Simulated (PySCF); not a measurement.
Isoxazole, C₃H₃NO, SMILES c1cnoc1, point group Cs.

Level: B3LYP/pcSseg-1 in PySCF (density fitting, grid level 2); geometry and Hessian at that level, cubic constants and property derivatives from steps of ±0.6 along each species' dimensionless normal coordinates, second-order vibrational perturbation theory. The parent has the commonest isotopes.

Equilibrium geometry (Å):

```
atom        x        y        z
  C1   0.0108   0.7776  -0.1350
  C2   1.0888  -0.1454  -0.0306
  N3   0.6777  -1.3697   0.1794
  O4  -0.7152  -1.2858   0.2202
  C5  -1.0832  -0.0078   0.0319
  H6   0.0511   1.8437  -0.3055
  H7   2.1541   0.0420  -0.1016
  H8  -2.1478   0.1830   0.0430
```

Species: parent. Output of the displacement run:

```
mode    cm-1    km/mol   phi_rrr   E(+)/cm-1  E(-)/cm-1
  1    610.81    15.86       0.0     110.08     110.02
  2    649.20     3.15      -0.1     116.89     116.87
  3    783.81    63.81       0.4     144.14     144.09
  4    875.07    27.37     400.8     172.82     144.04
  5    879.81     0.80      -0.0     160.07     160.24
  6    914.63     4.13       0.6     166.80     166.80
  7    919.04     0.77       2.0     165.58     165.40
  8    935.52     9.99      18.9     169.09     167.73
  9   1038.97     6.32     -82.4     184.52     190.55
 10   1120.72    10.43    -154.2     196.48     207.38
 11   1146.24    24.27     133.9     211.44     201.88
 12   1244.35     6.91     -88.5     220.87     227.58
 13   1399.26     6.16      48.0     253.72     250.44
 14   1461.09    32.80     215.9     270.97     255.51
 15   1597.46     9.34      53.9     289.75     285.82
 16   3228.57     0.17   -1834.5     520.40     652.08
 17   3251.17     1.10     692.5     612.99     563.28
 18   3271.95     0.39    1381.4     641.41     542.13
```

For the shielding of H8 (σe = 23.08 ppm):

```csv
mode,ω (cm⁻¹),Σr φrrs (cm⁻¹),∂σ/∂q,∂²σ/∂q²
1,611,0,0.000,-0.145
2,649,0,0.000,-0.019
3,784,1,0.000,-0.163
4,875,534,0.056,-0.043
5,880,4,0.001,-0.250
6,915,0,-0.002,-0.048
7,919,57,0.171,-0.037
8,936,149,-0.207,-0.025
9,1039,-190,0.053,0.000
10,1121,-707,-0.269,-0.021
11,1146,13,0.201,-0.242
12,1244,-574,-0.163,-0.123
13,1399,238,-0.151,-0.227
14,1461,422,0.527,-0.006
15,1597,119,0.264,-0.122
16,3229,-396,-0.030,0.002
17,3251,75,1.177,0.156
18,3272,402,0.768,0.056
```

Work out the zero-point average of this shielding.

With ⟨qs⟩ = −Σr φrrs/(4ωs) and ⟨qs²⟩ = 1/2: the mean displacements are 0.000, 0.000, 0.000, -0.153, -0.001, 0.000, -0.015, -0.040, 0.046, 0.158, -0.003, 0.115, -0.043, -0.072, -0.019, 0.031, -0.006, -0.031. The anharmonic term Σ (∂σ/∂q)⟨q⟩ is -0.13 ppm, the harmonic term ¼ Σ ∂²σ/∂q² is -0.31 ppm, so ⟨σ⟩ = 22.64 ppm.

Time and hardware: of two timed runs behind this (inputs of 8 atoms), the shorter needed 4.4 min of wall time and the longer 26 min, on one thread of Intel Xeon Platinum 8488C. The hosts were shared, so the times are rough.
